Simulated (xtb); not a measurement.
# C3H5NO (SMILES [C-]#[N+]COC) at GFN2-xTB

What is the energy change on altering one bond length of C3H5NO at GFN2-xTB? 

The results are computed with xtb 6.7.1.

4 further runs of the same task are left out: 1 that didn't finish, 3 set aside as unsound or not needed.

## Step 1: The structure to begin with

The species is C3H5NO (10 atoms), meant as a singlet with charge 0. SMILES: `[C-]#[N+]COC`. The shape is that of a GFN2-xTB optimisation. This is one conformer, not always the lowest.

Bond lengths: C1–N2 1.163 Å, N2–C3 1.408 Å, C3–O4 1.393 Å, O4–C5 1.412 Å, C3–H6 1.096 Å, C3–H7 1.105 Å, C5–H8 1.087 Å, C5–H9 1.095 Å, C5–H10 1.096 Å. Some angles: C1–N2–C3 176.6°, N2–C3–O4 112.8°, C3–O4–C5 114.2°, N2–C3–H6 108.5°, N2–C3–H7 107.5°, O4–C3–H6 106.5°, O4–C3–H7 111.6°, O4–C5–H8 106.1°, O4–C5–H9 111.5°, O4–C5–H10 110.9°.

## Step 2: Energy and gradient at GFN2-xTB

Contents of coord:

```
$coord
     -3.934126332552     -1.431580922971      2.602870969537  c
     -2.408739404754      0.005555794806      1.941958154710  n
     -0.533620863072      1.651904091842      1.019148196272  c
      0.154390624382      1.125917722313     -1.466219602836  o
      1.468543965969     -1.175201779644     -1.774679598159  c
     -1.289945949931      3.580237321193      1.022889853999  h
      1.102050481359      1.528882921128      2.312061016218  h
      1.909228098232     -1.315570636181     -3.776485379236  h
      0.309272577556     -2.792486088882     -1.209273541671  h
      3.222965700072     -1.177639526344     -0.672270068836  h
$end
```

On the command line:

```sh
xtb coord --gfn 2 --json --grad -c 0 > run.log 2> xtb.err
```

Standard output:

```text
* xtb version 6.7.1
[...]
          :  # basis functions                  25          :
[...]
          :  # electrons                        28          :
[...]
          :  Hamiltonian                  GFN2-xTB          :
[...]
          :  net charge                          0          :
          :  unpaired electrons                  0          :
[...]
   *** convergence criteria satisfied after 12 iterations ***
[...]
         ::                     SUMMARY                     ::
         :::::::::::::::::::::::::::::::::::::::::::::::::::::
         :: total energy             -15.869502086496 Eh    ::
         :: gradient norm              0.000898222131 Eh/a0 ::
         :: HOMO-LUMO gap              5.290011490024 eV    ::
         ::.................................................::
         :: SCC energy               -16.071094868121 Eh    ::
         :: -> isotropic ES            0.009970016655 Eh    ::
         :: -> anisotropic ES          0.001232122921 Eh    ::
         :: -> anisotropic XC          0.013844387337 Eh    ::
         :: -> dispersion             -0.004771273703 Eh    ::
         :: repulsion energy           0.201592781625 Eh    ::
         :: add. restraining           0.000000000000 Eh    ::
         :: total charge              -0.000000000000 e     ::
         :::::::::::::::::::::::::::::::::::::::::::::::::::::
[...]
        14        2.0000           -0.4206928             -11.4476 (HOMO)
        15                         -0.2262884              -6.1576 (LUMO)
[...]
     #   Z          covCN         q      C6AA      α(0)
     1   6          0.912    -0.130    39.595    10.531
     2   7          1.820    -0.021    22.348     7.005
     3   6          3.637     0.150    18.500     6.188
     4   8          1.702    -0.300    18.997     5.885
     5   6          3.652     0.038    20.238     6.461
     6   1          0.924     0.075     2.035     2.231
     7   1          0.922     0.045     2.386     2.416
     8   1          0.925     0.066     2.127     2.280
     9   1          0.924     0.042     2.417     2.431
    10   1          0.924     0.034     2.533     2.489
[...]
     #   Z sym  total        # sym  WBO       # sym  WBO       # sym  WBO
 ---------------------------------------------------------------------------
     1   6      2.796 --     2      2.642
     2   7      3.665 --     1      2.642     3      0.989
     3   6      3.953 --     4      1.000     2      0.989     6      0.946
                             7      0.942
     4   8      2.100 --     3      1.000     5      0.984
     5   6      3.944 --     4      0.984     8      0.980     9      0.979
                            10      0.978
     6   1      0.994 --     3      0.946
     7   1      0.998 --     3      0.942
     8   1      0.996 --     5      0.980
     9   1      0.998 --     5      0.979
    10   1      0.999 --     5      0.978
 ---------------------------------------------------------------------------
[...]
molecular dipole:
                 x           y           z       tot (Debye)
 q only:        0.692       0.142       0.003
   full:        1.023       0.328       0.001       2.731
molecular quadrupole (traceless):
[...]
          | TOTAL ENERGY              -15.869502086496 Eh   |
          | GRADIENT NORM               0.000898222131 Eh/α |
          | HOMO-LUMO GAP               5.290011490024 eV   |
           -------------------------------------------------
[...]
```

Standard error:

```text
normal termination of xtb
```

Wall time 0.022 s (1 thread of Arm Neoverse V2, shared host).

## Step 3: The distorted shape: the energy at GFN2-xTB

Contents of input.xyz:

```xyz
10

C     -2.25570900    -0.45312700     1.41818900
N     -1.44850900     0.30737300     1.06844900
C     -0.45623900     1.17858300     0.58011900
O     -0.09215900     0.90024300    -0.73508100
C      0.77712000    -0.62189000    -0.93912000
H     -0.85646900     2.19901300     0.58209900
H      0.40932100     1.11348300     1.26429900
H      1.01032000    -0.69617000    -1.99843000
H      0.16366000    -1.47772000    -0.63992000
H      1.70552000    -0.62318000    -0.35575000
```

On the command line:

```sh
xtb input.xyz --sp --chrg 0 --norestart --gfn2 > input.out 2> xtb.err
```

Standard output, shortened:

```text
* xtb version 6.7.1
[...]
          :  # basis functions                  25          :
[...]
          :  # electrons                        28          :
[...]
          :  Hamiltonian                  GFN2-xTB          :
[...]
          :  net charge                          0          :
          :  unpaired electrons                  0          :
[...]
   *** convergence criteria satisfied after 13 iterations ***
[...]
         ::                     SUMMARY                     ::
         :::::::::::::::::::::::::::::::::::::::::::::::::::::
         :: total energy             -15.826085379299 Eh    ::
         :: gradient norm              0.106354524641 Eh/a0 ::
         :: HOMO-LUMO gap              4.956235124222 eV    ::
         ::.................................................::
         :: SCC energy               -16.020859896759 Eh    ::
         :: -> isotropic ES            0.016353652690 Eh    ::
         :: -> anisotropic ES          0.001531516860 Eh    ::
         :: -> anisotropic XC          0.015625390340 Eh    ::
         :: -> dispersion             -0.004682379072 Eh    ::
         :: repulsion energy           0.194774517460 Eh    ::
         :: add. restraining           0.000000000000 Eh    ::
         :: total charge              -0.000000000000 e     ::
         :::::::::::::::::::::::::::::::::::::::::::::::::::::
[...]
        14        2.0000           -0.4180929             -11.3769 (HOMO)
        15                         -0.2359546              -6.4207 (LUMO)
[...]
molecular dipole:
                 x           y           z       tot (Debye)
 q only:        0.891      -0.164      -0.032
   full:        1.196       0.061       0.008       3.044
molecular quadrupole (traceless):
[...]
          | TOTAL ENERGY              -15.826085379299 Eh   |
          | GRADIENT NORM               0.106354524641 Eh/α |
          | HOMO-LUMO GAP               4.956235124222 eV   |
           -------------------------------------------------
[...]
```

Standard error:

```text
normal termination of xtb
```

It took 0.022 s on 1 thread of Arm Neoverse V2, shared host.

## Step 4: Summary of results

At GFN2-xTB:

```
                                                         quantity          value
                                        first shape: total energy   -15.86950 Eh
                                       first shape: dipole moment         2.73 D
                                         first shape: HOMO energy      -11.45 eV
                                         first shape: LUMO energy       -6.16 eV
                                       first shape: HOMO–LUMO gap        5.29 eV
                                   first shape: dispersion energy  -12.53 kJ/mol
                            first shape: largest force on an atom     0.031 eV/Å
                      first shape: mean polarisability (D4 model)     47.9 bohr³
                                    distorted shape: total energy   -15.82609 Eh
                                   distorted shape: dipole moment         3.04 D
                                     distorted shape: HOMO energy      -11.38 eV
                                     distorted shape: LUMO energy       -6.42 eV
                                   distorted shape: HOMO–LUMO gap        4.96 eV
                               distorted shape: dispersion energy  -12.29 kJ/mol
                  distorted shape: mean polarisability (D4 model)     49.1 bohr³
energy change with the O4–C5 bond stretched from 1.412 to 1.765 Å       1.181 eV
```

**Reading.** With the O4–C5 bond stretched from 1.412 to 1.765 Å the energy rises by 1.18 eV (27 kcal/mol). Mulliken charges (first shape) run from -0.30 on O4 to +0.15 on C3.
